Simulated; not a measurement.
Program: an electronic-structure code.

The input (input.yaml):

```yaml
crystal:
  periodic: [false, false, false]
  atoms:
    - { symbol: B, position_ang: [0.014873, -0.211888, -0.045833] }
    - { symbol: H, position_ang: [0.030803, -0.551509, 1.164966] }
    - { symbol: C, position_ang: [1.332813, 0.029431, -0.806669] }
    - { symbol: H, position_ang: [2.311748, -0.0562, -0.193558] }
    - { symbol: H, position_ang: [1.59617, -0.501985, -1.754925] }
    - { symbol: H, position_ang: [1.238718, 1.124461, -1.117578] }
    - { symbol: C, position_ang: [-1.347739, 0.090526, -0.794632] }
    - { symbol: H, position_ang: [-1.99749, -0.790023, -1.072735] }
    - { symbol: H, position_ang: [-1.985778, 0.790306, -0.166114] }
    - { symbol: H, position_ang: [-1.164746, 0.583924, -1.755811] }
basis:
  gaussian: { orbitals: "6-31G*" }
hamiltonian:
  xc: b3lyp
  dispersion: d4
md:
  timestep: 1.0
  n_steps: 25
  ensemble: nve
  temperature: 2000.0
  initial_velocities: maxwell_boltzmann
  seed: 947402
  friction: 0.01
```

Command:

```bash
$ dft run input.yaml --threads 1 --pin off --max-ram 2048MiB --backend cpu --events-out ev --progress --plain --runs-dir out
```

**Question.** What does the program answer?

**Answer.** The input was rejected before any iteration.

```
Error: invalid value for `md.friction`: only applies to ensemble: nvt_langevin or npt_langevin — drop it or switch ensemble
```

Run time: the B3LYP-D4/6-31G* dynamics run behind this (10 atoms in its input) lasted 0.03 s of wall time on one thread of Arm Neoverse V1. The host was shared with other jobs. The program was a development build.
